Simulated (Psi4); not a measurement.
**AlO (oxoaluminum): UMP2/def2-QZVPPD (density fitting, density fitting for correlation, sweep point 7)**

Aim: the vertical ionisation energy of AlO (oxoaluminum) at UMP2/def2-QZVPPD (density fitting, density fitting for correlation, sweep point 7), from 2 runs. 

The results are computed with Psi4 1.11.

13 further runs of the same task are left out: 13 that didn't finish.

## 1. The system as given

The species is AlO (2 atoms), meant as a doublet with charge 0. SMILES: `[O]=[Al]`. Geometry: a GFN2-xTB relaxation, a rough one for these elements and not checked as a minimum.

Bond lengths: O1–Al2 1.570 Å.

## 2. A single-point energy at UMP2/def2-QZVPPD (density fitting, density fitting for correlation, sweep point 7)

The input, calc.inp:

```
memory 1600 mb

molecule m {
  0 2
  O      0.000000     0.000000     0.000000
  Al     0.000000     0.000000     1.570050
  symmetry c1
}

set basis def2-QZVPPD
set reference uhf
set puream true
set scf_type df
set num_frozen_docc 6
set maxiter 100
set soscf true
set soscf_start_convergence 0.001

e_tot, wfn = energy("mp2", return_wfn=True)
print_variables()
```

The run is started by

```
psi4 calc.inp calc.out -n 1
```

calc.out:

```text
[...]
  Running in c1 symmetry.
[...]
  Nuclear repulsion =   35.052660685761602
[...]
  Multiplicity = 2
[...]
  Nalpha       = 11
  Nbeta        = 10
[...]
    Number of basis functions: 142
[...]
   @DF-UHF iter   1:  -316.50758245947526   -7.23881e-01   5.49063e-03 DIIS/ADIIS
[...]
   @DF-UHF iter  16:  -316.78361684074139   -6.25278e-12   8.20189e-09 SOSCF, nmicro=conv
[...]
   @S^2 Observed:                8.127624910E-01
[...]
    Orbital Energies [Eh]
    ---------------------
    Alpha Occupied:
       1A    -58.485426     2A    -20.571681     3A     -4.900760
       4A     -3.219141     5A     -3.208461     6A     -3.208461
       7A     -1.313477     8A     -0.660739     9A     -0.524178
      10A     -0.524178    11A     -0.355025
    Alpha Virtual:
      12A      0.035240    13A      0.035240    14A      0.040649
      15A      0.060084    16A      0.089840    17A      0.089840
      18A      0.092294    19A      0.092294    20A      0.094470
      21A      0.157696    22A      0.161441    23A      0.161441
      24A      0.188442    25A      0.188442    26A      0.204662
[...]
  @DF-UHF Final Energy:  -316.78361684074139
   => Energetics <=
    Nuclear Repulsion Energy =             35.0526606857616017
    One-Electron Energy =                -510.6745959410080786
    Two-Electron Energy =                 158.8383184145050677
    Total Energy =                       -316.7836168407413879
  UHF NO Occupations:
  HONO-2 :    9  A 1.9974230
  HONO-1 :   10  A 1.9746206
[...]
 Multipole Moments:
 ------------------------------------------------------------------------------------
     Multipole            Electronic (a.u.)      Nuclear  (a.u.)        Total (a.u.)
 ------------------------------------------------------------------------------------
 L = 1.  Multiply by 2.5417464519 to convert [e a0] to [Debye]
 Dipole X            :         -0.0000035            0.0000000           -0.0000035
 Dipole Y            :         -0.0000003            0.0000000           -0.0000003
 Dipole Z            :          1.4723531           -0.5466637            0.9256895
 Magnitude           :                                                    0.9256895
[...]
```

Run time: 8.7 s. Hardware: 1 thread of Intel Xeon Platinum 8488C (Sapphire Rapids), shared host; peak memory 0.3 GiB.

## 3. The singlet cation at the same level

The input, input.in:

```
memory 1600 MB

molecule {
  1 1
  O      0.000000     0.000000     0.000000
  Al     0.000000     0.000000     1.570050
  units angstrom
  symmetry c1
}

set {
  basis           def2-QZVPPD
  puream          true
  scf_type        df
  num_frozen_docc 6
}

E = energy('mp2')
print_variables()
```

The run is started by

```
psi4 -i input.in -o input.out -n 1
```

input.out:

```text
[...]
  Running in c1 symmetry.
[...]
  Nuclear repulsion =   35.052660685761602
[...]
  Multiplicity = 1
[...]
  Nalpha       = 10
  Nbeta        = 10
[...]
    Number of basis functions: 142
[...]
   @DF-RHF iter   1:  -316.09825245973400   -3.14551e-01   5.49074e-03 DIIS/ADIIS
[...]
   @DF-RHF iter  12:  -316.40345433035441   -1.85878e-11   3.68218e-09 DIIS
[...]
    Orbital Energies [Eh]
    ---------------------
    Doubly Occupied:
       1A    -58.858754     2A    -20.803211     3A     -5.265532
       4A     -3.575537     5A     -3.575537     6A     -3.574434
       7A     -1.471601     8A     -0.723553     9A     -0.723553
      10A     -0.709300
[...]
  @DF-RHF Final Energy:  -316.40345433035441
   => Energetics <=
    Nuclear Repulsion Energy =             35.0526606857616017
    One-Electron Energy =                -504.3502052353495628
    Two-Electron Energy =                 152.8940902192335045
    Total Energy =                       -316.4034543303544069
[...]
 Multipole Moments:
 ------------------------------------------------------------------------------------
     Multipole            Electronic (a.u.)      Nuclear  (a.u.)        Total (a.u.)
 ------------------------------------------------------------------------------------
 L = 1.  Multiply by 2.5417464519 to convert [e a0] to [Debye]
 Dipole X            :         -0.0000002            0.0000000           -0.0000002
 Dipole Y            :         -0.0000000            0.0000000           -0.0000000
 Dipole Z            :          3.7717311           -0.5466637            3.2250675
 Magnitude           :                                                    3.2250675
[...]
```

Wall time 4.2 s (1 thread of Intel Xeon Platinum 8488C (Sapphire Rapids), shared host); peak memory 0.3 GiB.

## 4. Summary of results

Level: UMP2/def2-QZVPPD (density fitting, density fitting for correlation, sweep point 7), 6 core orbitals frozen.

```
                                                               quantity          value
                                              doublet AlO: total energy  -317.07267 Eh
doublet AlO: HOMO energy (Hartree–Fock orbitals) (highest over α and β)       -9.66 eV
 doublet AlO: LUMO energy (Hartree–Fock orbitals) (lowest over α and β)       -0.04 eV
               doublet AlO: correlation energy (6 core orbitals frozen)     -289.1 mEh
                         doublet AlO: ⟨S²⟩ of the reference determinant          0.813
                                           singlet cation: total energy  -316.74771 Eh
                    singlet cation: HOMO energy (Hartree–Fock orbitals)      -19.30 eV
                    singlet cation: LUMO energy (Hartree–Fock orbitals)       -9.55 eV
                  singlet cation: HOMO–LUMO gap (Hartree–Fock orbitals)        9.75 eV
            singlet cation: correlation energy (6 core orbitals frozen)     -344.3 mEh
                     vertical ionisation energy (to the singlet cation)       8.843 eV
```

In words: The vertical ionisation energy comes to 8.84 eV (853 kJ/mol). Only the singlet of the ionised species was computed; a triplet could lie lower.
